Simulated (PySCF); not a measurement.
# UHF/cc-pVDZ run of Si2H4Cl (SMILES [SiH2][SiH2]Cl)

What is the vertical ionisation energy of Si2H4Cl at UHF/cc-pVDZ? The job is set up through a Python script.

Program for the calculation: PySCF 2.14.0.

## 1. The system as given

Si2H4Cl: 7 atoms, total charge 0, spin state doublet. As SMILES, `[SiH2][SiH2]Cl`. The coordinates come from a PBE0-D4/def2-TZVP relaxation. This is one conformer, not always the lowest.

Bond lengths: Si1–Si2 2.324 Å, Si2–Cl3 2.062 Å, Si1–H4 1.487 Å, Si1–H5 1.489 Å, Si2–H6 1.484 Å, Si2–H7 1.486 Å. Angles: Si1–Si2–Cl3 108.2°, Si1–Si2–H6 110.2°, Si1–Si2–H7 113.9°, Cl3–Si2–H6 108.4°, Cl3–Si2–H7 107.1°, Si2–Si1–H4 113.9°, Si2–Si1–H5 113.5°, H6–Si2–H7 108.9°, H4–Si1–H5 110.7°.

## 2. A single-point energy at UHF/cc-pVDZ

Input file calc.py:

```python
from pyscf import gto

mol = gto.M(
    atom='''
Si    -1.304600     0.197100    -0.490100
Si     0.776300    -0.077600     0.507200
Cl     0.893700    -2.004700     1.231800
H     -1.568700    -0.750400    -1.605500
H     -1.580900     1.597700    -0.913100
H      0.925300     0.861100     1.647000
H      1.920200     0.108800    -0.423000
''',
    verbose=4,
    max_memory=1860,
    spin=1,
    basis='cc-pvdz',
)

mf = mol.UHF()
mf.conv_tol = 1e-10
mf.kernel()
if not mf.converged:
    mf = mf.newton().run(mf.mo_coeff, mf.mo_occ)

etot = mf.e_tot
print('E(%s) = %.9f' % ('HF', etot))
```

Started as:

```sh
$ OMP_NUM_THREADS=1 python calc.py
```

The program printed:

```text
PySCF version 2.14.0

[INPUT] num. atoms = 7
[INPUT] num. electrons = 49
[INPUT] charge = 0
[INPUT] spin (= nelec alpha-beta = 2S) = 1
[INPUT] symmetry False subgroup None
[INPUT] Mole.unit = angstrom
[INPUT] Symbol           X                Y                Z      unit          X                Y                Z       unit  Magmom
[INPUT]  1 Si    -1.304600000000   0.197100000000  -0.490100000000 AA   -2.465336702108   0.372465019152  -0.926154773649 Bohr   0.0
[INPUT]  2 Si     0.776300000000  -0.077600000000   0.507200000000 AA    1.466994390500  -0.146642747266   0.958469090379 Bohr   0.0
[INPUT]  3 Cl     0.893700000000  -2.004700000000   1.231800000000 AA    1.688848237524  -3.788333961916   2.327764640239 Bohr   0.0
[INPUT]  4 H     -1.568700000000  -0.750400000000  -1.605500000000 AA   -2.964413371605  -1.418050483874  -3.033955292989 Bohr   0.0
[INPUT]  5 H     -1.580900000000   1.597700000000  -0.913100000000 AA   -2.987468030325   3.019215429218  -1.725508924340 Bohr   0.0
[INPUT]  6 H      0.925300000000   0.861100000000   1.647000000000 AA    1.748563583060   1.627243165863   3.112378927159 Bohr   0.0
[INPUT]  7 H      1.920200000000   0.108800000000  -0.423000000000 AA    3.628652104390   0.205602202353  -0.799354150691 Bohr   0.0

[... 76 lines left out ...]
converged SCF energy = -1039.70264464455  <S^2> = 0.75804182  2S+1 = 2.0080257
E(HF) = -1039.702644645
```

Run time: 1.5 s. Hardware: 1 thread of Arm Neoverse V2, shared host; peak memory 0.15 GiB.

## 3. The singlet cation at the same level

Input file mol.xyz:

```xyz
7
ClH4Si2
Si    -1.304600     0.197100    -0.490100
Si     0.776300    -0.077600     0.507200
Cl     0.893700    -2.004700     1.231800
H     -1.568700    -0.750400    -1.605500
H     -1.580900     1.597700    -0.913100
H      0.925300     0.861100     1.647000
H      1.920200     0.108800    -0.423000
```

Input file job.py:

```python
from pyscf import gto, scf

mol = gto.M(
    atom='mol.xyz',
    charge=1,
    spin=0,
    verbose=4,
    max_memory=1860,
    basis='cc-pvdz',
)

mf = scf.RHF(mol)
mf.conv_tol = 1e-10
mf.kernel()
if not mf.converged:
    mf = mf.newton().run(mf.mo_coeff, mf.mo_occ)

energy = mf.e_tot
print('E(%s) = %.9f' % ('HF', energy))
```

Started as:

```sh
$ OMP_NUM_THREADS=1 python job.py
```

The program printed:

```text
PySCF version 2.14.0

[INPUT] num. atoms = 7
[INPUT] num. electrons = 48
[INPUT] charge = 1
[INPUT] spin (= nelec alpha-beta = 2S) = 0
[INPUT] symmetry False subgroup None
[INPUT] Mole.unit = angstrom
[INPUT] Symbol           X                Y                Z      unit          X                Y                Z       unit  Magmom
[INPUT]  1 Si    -1.304600000000   0.197100000000  -0.490100000000 AA   -2.465336702108   0.372465019152  -0.926154773649 Bohr   0.0
[INPUT]  2 Si     0.776300000000  -0.077600000000   0.507200000000 AA    1.466994390500  -0.146642747266   0.958469090379 Bohr   0.0
[INPUT]  3 Cl     0.893700000000  -2.004700000000   1.231800000000 AA    1.688848237524  -3.788333961916   2.327764640239 Bohr   0.0
[INPUT]  4 H     -1.568700000000  -0.750400000000  -1.605500000000 AA   -2.964413371605  -1.418050483874  -3.033955292989 Bohr   0.0
[INPUT]  5 H     -1.580900000000   1.597700000000  -0.913100000000 AA   -2.987468030325   3.019215429218  -1.725508924340 Bohr   0.0
[INPUT]  6 H      0.925300000000   0.861100000000   1.647000000000 AA    1.748563583060   1.627243165863   3.112378927159 Bohr   0.0
[INPUT]  7 H      1.920200000000   0.108800000000  -0.423000000000 AA    3.628652104390   0.205602202353  -0.799354150691 Bohr   0.0

nuclear repulsion = 181.627483084074
number of shells = 27
number of NR pGTOs = 151
number of NR cGTOs = 74
basis = cc-pvdz
ecp = {}

******** <class 'pyscf.scf.hf.RHF'> ********
method = RHF
initial guess = minao
damping factor = 0
level_shift factor = 0
DIIS = <class 'pyscf.scf.diis.CDIIS'>
diis_start_cycle = 1
diis_space = 8
diis_damp = 0
SCF conv_tol = 1e-10
SCF conv_tol_grad = None
SCF max_cycles = 50
direct_scf = True
direct_scf_tol = 1e-13
Set gradient conv threshold to 1e-05
Initial guess from minao.
init E= -1039.56752692715
  HOMO = -0.298920288213727  LUMO = -0.11975976212125  gap/eV = 4.87521
cycle= 1 E= -1039.30590966224  delta_E= 0.262  |g|= 0.447  |ddm|= 1.87
  HOMO = -0.588316386019673  LUMO = -0.346907179249092  gap/eV = 6.56908
cycle= 2 E= -1039.39306629591  delta_E= -0.0872  |g|= 0.154  |ddm|= 0.698
  HOMO = -0.609039415891742  LUMO = -0.275018493966016  gap/eV = 9.08917
cycle= 3 E= -1039.40158693591  delta_E= -0.00852  |g|= 0.0363  |ddm|= 0.18
  HOMO = -0.60476283602549  LUMO = -0.264119509074624  gap/eV = 9.26938
cycle= 4 E= -1039.40231071523  delta_E= -0.000724  |g|= 0.00754  |ddm|= 0.0523
  HOMO = -0.606691597475038  LUMO = -0.266259608571823  gap/eV = 9.26363
cycle= 5 E= -1039.40235688587  delta_E= -4.62e-05  |g|= 0.00182  |ddm|= 0.0144
  HOMO = -0.606660223780981  LUMO = -0.266272566109693  gap/eV = 9.26242
cycle= 6 E= -1039.40236054487  delta_E= -3.66e-06  |g|= 0.000542  |ddm|= 0.00402
  HOMO = -0.606768386319766  LUMO = -0.266248221268411  gap/eV = 9.26603
cycle= 7 E= -1039.40236091247  delta_E= -3.68e-07  |g|= 0.00016  |ddm|= 0.00132
  HOMO = -0.606767421911489  LUMO = -0.266226354995311  gap/eV = 9.26659
cycle= 8 E= -1039.40236095238  delta_E= -3.99e-08  |g|= 5.18e-05  |ddm|= 0.000441
  HOMO = -0.606769970466236  LUMO = -0.266222101108225  gap/eV = 9.26678
cycle= 9 E= -1039.40236095829  delta_E= -5.9e-09  |g|= 1.92e-05  |ddm|= 0.000163
  HOMO = -0.60676929587471  LUMO = -0.26622237280914  gap/eV = 9.26675
cycle= 10 E= -1039.40236095925  delta_E= -9.62e-10  |g|= 6.32e-06  |ddm|= 6.94e-05
  HOMO = -0.606770065366554  LUMO = -0.266221938948214  gap/eV = 9.26679
cycle= 11 E= -1039.40236095933  delta_E= -8.5e-11  |g|= 2.07e-06  |ddm|= 2.22e-05
  HOMO = -0.606769717620437  LUMO = -0.266221854260527  gap/eV = 9.26678
Extra cycle  E= -1039.40236095934  delta_E= -4.32e-12  |g|= 1.12e-06  |ddm|= 3.86e-06
converged SCF energy = -1039.40236095934
E(HF) = -1039.402360959
```

Wall time 1.1 s (1 thread of Arm Neoverse V2, shared host); peak memory 0.13 GiB.

## 4. Summary of results

Level: UHF/cc-pVDZ.

```
                                           quantity           value
                      doublet Si2H4Cl: total energy  -1039.70264 Eh
                     doublet Si2H4Cl: dipole moment          1.64 D
doublet Si2H4Cl: HOMO energy (highest over α and β)        -9.09 eV
 doublet Si2H4Cl: LUMO energy (lowest over α and β)         0.78 eV
                              doublet Si2H4Cl: ⟨S²⟩           0.758
                       singlet cation: total energy  -1039.40236 Eh
                        singlet cation: HOMO energy       -16.51 eV
                        singlet cation: LUMO energy        -7.24 eV
                      singlet cation: HOMO–LUMO gap         9.27 eV
 vertical ionisation energy (to the singlet cation)        8.171 eV
```

In words: The vertical ionisation energy comes to 8.17 eV (188 kcal/mol). Only the singlet of the ionised species was computed; a triplet could lie lower.
